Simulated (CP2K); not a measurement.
# One shape, several levels: C2H6O3 (SMILES OCOCO)

We compute a comparison of 3 runs (DFTB2-UFF, PM3, RM1) of C2H6O3. 

The results are computed with CP2K 2026.2.

2 further runs of the same task are left out: 1 that didn't finish, 1 set aside as unsound or not needed.

**1. Starting point**

The species is C2H6O3 (11 atoms), meant as a singlet with charge 0. As SMILES, `OCOCO`. The shape is that of a GFN2-xTB optimisation. This is one conformer, not always the lowest.

Bond lengths: O1–C2 1.387 Å, C2–O3 1.409 Å, O3–C4 1.402 Å, C4–O5 1.391 Å, O1–H6 0.965 Å, C2–H7 1.092 Å, C2–H8 1.104 Å, C4–H9 1.099 Å, C4–H10 1.098 Å, O5–H11 0.965 Å. Some angles: O1–C2–O3 114.0°, C2–O3–C4 115.2°, O3–C4–O5 113.2°, O1–C2–H7 106.5°, O1–C2–H8 111.2°, O3–C2–H7 105.3°, O3–C2–H8 109.6°, C2–O1–H6 110.0°, O3–C4–H9 112.1°, O3–C4–H10 104.7°.

**2. Energy and gradient at DFTB2-UFF (run 1)**

Input file gas.inp:

```
&GLOBAL
 PROJECT gas
 RUN_TYPE ENERGY_FORCE
 PRINT_LEVEL MEDIUM
&END GLOBAL

&FORCE_EVAL
 METHOD QUICKSTEP
 &DFT
  &QS
   METHOD DFTB
   EPS_DEFAULT 1.0E-10
   &DFTB
    SELF_CONSISTENT T
    DISPERSION T
    &PARAMETER
     PARAM_FILE_PATH DFTB/scc
     PARAM_FILE_NAME scc_parameter
     UFF_FORCE_FIELD uff_table
    &END PARAMETER
   &END DFTB
  &END QS
  &POISSON
   PERIODIC NONE
   POISSON_SOLVER ANALYTIC
  &END POISSON
  ! self-consistent field
  &SCF
   SCF_GUESS ATOMIC
   EPS_SCF 1.0E-06
   MAX_SCF 100
   ADDED_MOS 8
   &DIAGONALIZATION
    ALGORITHM STANDARD
   &END DIAGONALIZATION
   &MIXING
    METHOD BROYDEN_MIXING
    ALPHA 0.2
    NBUFFER 8
   &END MIXING
   &SMEAR ON
    METHOD FERMI_DIRAC
    ELECTRONIC_TEMPERATURE [K] 300
   &END SMEAR
  &END SCF
  &PRINT
   &MOMENTS
    PERIODIC F
    REFERENCE COM
    MAX_MOMENT 1
   &END MOMENTS
   &MO ON
    ENERGIES T
    OCCUPATION_NUMBERS T
    NDIGITS 6
    &EACH
     QS_SCF 0
    &END EACH
    ADD_LAST NUMERIC
   &END MO
   &HIRSHFELD OFF
   &END HIRSHFELD
  &END PRINT
 &END DFT
 &SUBSYS
  ! box in angstrom
  &CELL
   ABC 13.5 13.1 13.3
   PERIODIC NONE
  &END CELL
  &COORD
   UNIT bohr
   O     -2.7987033     0.5581873     2.5585002
   C     -1.4970788    -1.3098637     1.2591056
   O      1.1220438    -0.8695386     1.0621962
   C      1.8249274     0.9878921    -0.6909217
   O      1.2616379     0.3324406    -3.1738517
   H     -2.7894436     2.1074982     1.5975934
   H     -1.6763760    -3.0344277     2.3786928
   H     -2.3009305    -1.6029224    -0.6439998
   H      0.8521720     2.7919381    -0.3519615
   H      3.8629592     1.2477484    -0.3946504
   H      2.1388109    -1.2089901    -3.6007031
  &END COORD
  &TOPOLOGY
   &CENTER_COORDINATES
   &END CENTER_COORDINATES
  &END TOPOLOGY
 &END SUBSYS
 &PRINT
  &FORCES ON
  &END FORCES
 &END PRINT
&END FORCE_EVAL
```

Run with:

```console
$ OMP_NUM_THREADS=1 cp2k.psmp -i gas.inp -o gas.out
```

Log:

```text
CP2K| version string:                                       CP2K version 2026.2
[...]
 GLOBAL| Method name                                                        CP2K
[...]
 GLOBAL| Run type                                                   ENERGY_FORCE
[...]
                             - Atoms:                                         11
[...]
                             - Spherical basis functions:                     26
[...]
 Number of electrons:                                                         32
[...]
     1 NoMix/Diag. 0.20E+00    0.0     1.25994253       -13.1273240457 -1.31E+01
[...]
    53 NoMix/Diag. 0.20E+00    0.0     0.00000088       -15.5845612068 -2.79E-13
  *** SCF run converged in    53 steps ***
[...]
  Fermi energy:                                                 0.28120463061517
[...]
 TB_DIPOLE| Moment [Debye]          0.47776066       0.05164480      -1.15196695
 TB_DIPOLE| Derivative [a.u.]       0.00000000       0.00000000       0.00000000
[...]
 ENERGY| Total FORCE_EVAL ( QS ) energy [hartree]            -15.584561206811921
 FORCES| Atomic forces [hartree/bohr]
 FORCES|   Atom     x               y               z               |f|
 FORCES|      1 -1.00537974E-02  1.18133401E-02  1.88378817E-02   2.44028612E-02
 FORCES|      2 -1.14972821E-02 -1.63713544E-02  1.25260851E-03   2.00443950E-02
 FORCES|      3  1.99324878E-02 -1.39427772E-02  1.80423956E-02   3.02858572E-02
 FORCES|      4  6.55649083E-03  1.72443470E-02 -1.85300856E-03   1.85415403E-02
 FORCES|      5 -1.05461973E-02 -4.64008324E-04 -2.08028156E-02   2.33279815E-02
 FORCES|      6 -8.29130946E-04  1.31615732E-02 -6.72547708E-03   1.48035979E-02
 FORCES|      7 -4.17530743E-03 -1.68695028E-02  4.41287126E-03   1.79300516E-02
 FORCES|      8 -8.67766908E-03 -4.88349482E-03 -1.52557283E-02   1.82177855E-02
 FORCES|      9 -4.69535483E-03  1.65422010E-02  7.18967278E-03   1.86381910E-02
 FORCES|     10  1.77536519E-02  6.47636750E-03 -7.27410537E-04   1.89120231E-02
 FORCES|     11  6.23210862E-03 -1.27066912E-02 -4.37098980E-03   1.48123168E-02
 FORCES| Sum    -6.41847686E-17 -1.96023753E-16 -5.55111512E-17
 FORCES| Total atomic force                                       2.13603568E-16
[...]
```

Wall time 0.34 s (1 thread of Arm Neoverse V1, shared host).

**3. A single-point energy at PM3 (run 2)**

Input file run.inp:

```
&GLOBAL
    PROJECT_NAME run
    RUN_TYPE ENERGY
    PRINT_LEVEL MEDIUM
&END GLOBAL

&FORCE_EVAL
    METHOD Quickstep
    &DFT
        CHARGE 0
        MULTIPLICITY 1
        &QS
            METHOD PM3
            EPS_DEFAULT 1.0E-12
            &SE
                &COULOMB
                    CUTOFF [angstrom] 50
                    RC_RANGE [angstrom] 0
                &END COULOMB
                &EXCHANGE
                    CUTOFF [angstrom] 50
                    RC_RANGE [angstrom] 0
                &END EXCHANGE
            &END SE
        &END QS
        &POISSON
            PERIODIC NONE
            POISSON_SOLVER ANALYTIC
        &END POISSON
        &SCF
            SCF_GUESS ATOMIC
            EPS_SCF 1.0E-07
            MAX_SCF 150
            ADDED_MOS 2
            &DIAGONALIZATION
                ALGORITHM STANDARD
            &END DIAGONALIZATION
            &MIXING
                METHOD DIRECT_P_MIXING
                ALPHA 0.4
            &END MIXING
        &END SCF
        &PRINT
            &MOMENTS
                PERIODIC F
                REFERENCE COM
                MAX_MOMENT 1
            &END MOMENTS
            &MO ON
                ENERGIES T
                OCCUPATION_NUMBERS T
                NDIGITS 6
                &EACH
                    QS_SCF 0
                &END EACH
                ADD_LAST NUMERIC
            &END MO
            &HIRSHFELD OFF
            &END HIRSHFELD
        &END PRINT
    &END DFT
    # structure
    &SUBSYS
        &CELL
            ABC [angstrom] 11.5 11.1 11.3
            PERIODIC NONE
        &END CELL
        &COORD
            O      3.987400     5.909540     7.279655
            C      4.676190     4.921010     6.592045
            O      6.062170     5.154020     6.487845
            C      6.434120     6.136930     5.560135
            O      6.136040     5.790080     4.246225
            H      3.992300     6.729400     6.771165
            H      4.581310     4.008410     7.184505
            H      4.250810     4.765930     5.584965
            H      5.919360     7.091590     5.739505
            H      7.512600     6.274440     5.716915
            H      6.600220     4.974390     4.020345
        &END COORD
    &END SUBSYS
&END FORCE_EVAL
```

Run with:

```console
$ OMP_NUM_THREADS=1 cp2k.psmp -i run.inp -o run.out
```

Log:

```text
CP2K| version string:                                       CP2K version 2026.2
[...]
 GLOBAL| Method name                                                        CP2K
[...]
 GLOBAL| Run type                                                         ENERGY
[...]
                             - Atoms:                                         11
[...]
                             - Spherical basis functions:                     26
[...]
 Number of electrons:                                                         32
[...]
     1 P_Mix/Diag. 0.40E+00    0.0     0.76372299       -36.5317279898 -3.65E+01
[...]
    18 DIIS/Diag.  0.83E-07    0.0     0.00000008       -44.5070201810 -2.56E-13
  *** SCF run converged in    18 steps ***
  Core-core repulsion energy [eV]:                           2720.79316495638977
  Core Hamiltonian energy [eV]:                             -1950.86297130689013
  Two-electron integral energy [eV]:                        -3962.05560821281097
  Electronic energy [eV]:                                   -3931.89077541329561
  Total energy [eV]:                                        -1211.09761045690607
  Atomic reference energy [eV]:                              1205.05166759240797
  Heat of formation [kcal/mol]:                              -139.42276566212794
[...]
 SE_DIPOLE| Moment [Debye]         -0.60390421      -0.03894177       1.21179339
 SE_DIPOLE| Derivative [a.u.]       0.00000000       0.00000000       0.00000000
 ENERGY| Total FORCE_EVAL ( QS ) energy [hartree]            -44.507020181007988
[...]
```

Wall time 0.28 s (1 thread of Arm Neoverse V1, shared host).

**4. A single-point energy at RM1 (run 3)**

Input file calc.inp:

```
&GLOBAL
    PROJECT calc
    RUN_TYPE ENERGY
    PRINT_LEVEL MEDIUM
&END GLOBAL

&FORCE_EVAL
    METHOD QS
    &DFT
        CHARGE 0
        MULTIPLICITY 1
        ! Quickstep
        &QS
            METHOD RM1
            EPS_DEFAULT 1.0E-12
            &SE
                &COULOMB
                    CUTOFF [angstrom] 50
                    RC_RANGE [angstrom] 0
                &END COULOMB
                &EXCHANGE
                    CUTOFF [angstrom] 50
                    RC_RANGE [angstrom] 0
                &END EXCHANGE
            &END SE
        &END QS
        ! no periodic images
        &POISSON
            PERIODIC NONE
            POISSON_SOLVER ANALYTIC
        &END POISSON
        ! self-consistent field
        &SCF
            SCF_GUESS ATOMIC
            EPS_SCF 1.0E-07
            MAX_SCF 100
            ADDED_MOS 6
            LEVEL_SHIFT 0.5
            &DIAGONALIZATION
                ALGORITHM STANDARD
            &END DIAGONALIZATION
            &MIXING
                METHOD DIRECT_P_MIXING
                ALPHA 0.4
            &END MIXING
            &SMEAR ON
                METHOD FERMI_DIRAC
                ELECTRONIC_TEMPERATURE [K] 300
            &END SMEAR
        &END SCF
        ! extra output
        &PRINT
            &MOMENTS
                PERIODIC F
                REFERENCE COM
                MAX_MOMENT 1
            &END MOMENTS
            &MO ON
                ENERGIES T
                OCCUPATION_NUMBERS T
                NDIGITS 6
                &EACH
                    QS_SCF 0
                &END EACH
                ADD_LAST NUMERIC
            &END MO
            &HIRSHFELD OFF
            &END HIRSHFELD
        &END PRINT
    &END DFT
    ! atoms, cell and kinds
    &SUBSYS
        &CELL
            ABC [angstrom] 19.5 19.1 19.3
            PERIODIC NONE
        &END CELL
        &COORD
            O     -1.481010     0.295380     1.353900
            C     -0.792220    -0.693150     0.666290
            O      0.593760    -0.460140     0.562090
            C      0.965710     0.522770    -0.365620
            O      0.667630     0.175920    -1.679530
            H     -1.476110     1.115240     0.845410
            H     -0.887100    -1.605750     1.258750
            H     -1.217600    -0.848230    -0.340790
            H      0.450950     1.477430    -0.186250
            H      2.044190     0.660280    -0.208840
            H      1.131810    -0.639770    -1.905410
        &END COORD
        &TOPOLOGY
            &CENTER_COORDINATES
            &END CENTER_COORDINATES
        &END TOPOLOGY
    &END SUBSYS
&END FORCE_EVAL
```

Run with:

```console
$ OMP_NUM_THREADS=1 cp2k.psmp calc.inp > calc.out
```

Log:

```text
CP2K| version string:                                       CP2K version 2026.2
[...]
 GLOBAL| Method name                                                        CP2K
[...]
 GLOBAL| Run type                                                         ENERGY
[...]
                             - Atoms:                                         11
[...]
                             - Spherical basis functions:                     26
[...]
 Number of electrons:                                                         32
[...]
     1 P_Mix/Diag. 0.40E+00    0.0     0.75973503       -39.2592553049 -3.93E+01
[...]
    26 DIIS/Diag.  0.89E-07    0.0     0.00000008       -47.2508411468 -2.70E-13
  *** SCF run converged in    26 steps ***
  Core-core repulsion energy [eV]:                           2718.82111721782940
  Core Hamiltonian energy [eV]:                             -2115.55627156141372
  Two-electron integral energy [eV]:                        -3778.05124329354794
  Electronic energy [eV]:                                   -4004.58189320818792
  Electronic entropic energy:                                  -0.00000000000000
  Fermi energy:                                                 0.06890612119945
  Total energy [eV]:                                        -1285.76077599035807
  Atomic reference energy [eV]:                              1279.74510074740761
  Heat of formation [kcal/mol]:                              -138.72477767237172
[...]
 SE_DIPOLE| Moment [Debye]         -0.63178002      -0.02812261       1.23911164
 SE_DIPOLE| Derivative [a.u.]       0.00000000       0.00000000       0.00000000
 ENERGY| Total FORCE_EVAL ( QS ) energy [hartree]            -47.250841146785987
[...]
```

It took 0.3 s on 1 thread of Arm Neoverse V1, shared host.

**5. The series**

| run | level | task | SCF convergence threshold | energy (Eh) | dipole moment (D) | HOMO energy (eV) | LUMO energy (eV) | wall time |
| --- | --- | --- | --- | --- | --- | --- | --- | --- |
| 1 | DFTB2-UFF | gradient | 1e-06 | -15.584561 | 1.25 | -6.29 | 8.53 | 0.34 s |
| 2 | PM3 | energy | 1e-07 | -44.507020 | 1.35 | -11.30 | 2.60 | 0.28 s |
| 3 | RM1 | energy | 1e-07 | -47.250841 | 1.39 | -11.22 | 2.75 | 0.3 s |

**6. Outcome**

| quantity | value |
| --- | --- |
| run 3: total energy | -47.25084 Eh |
| run 3: dipole moment | 1.39 D |
| run 3: HOMO energy | -11.22 eV |
| run 3: LUMO energy | 2.75 eV |
| run 3: HOMO–LUMO gap | 13.97 eV |
| run 3: heat of formation | -138.7 kcal/mol |

**Reading.** The dipole moment (its size) runs from 1.25 D (DFTB2-UFF) to 1.39 D (RM1). Some of these are taken from atomic charges alone. The HOMO–LUMO gap runs from 13.89 eV (PM3) to 14.82 eV (DFTB2-UFF). Force-field and semi-empirical energies have zeros of their own, so their totals don't compare. All runs together took 0.92 s, the longest 0.34 s.
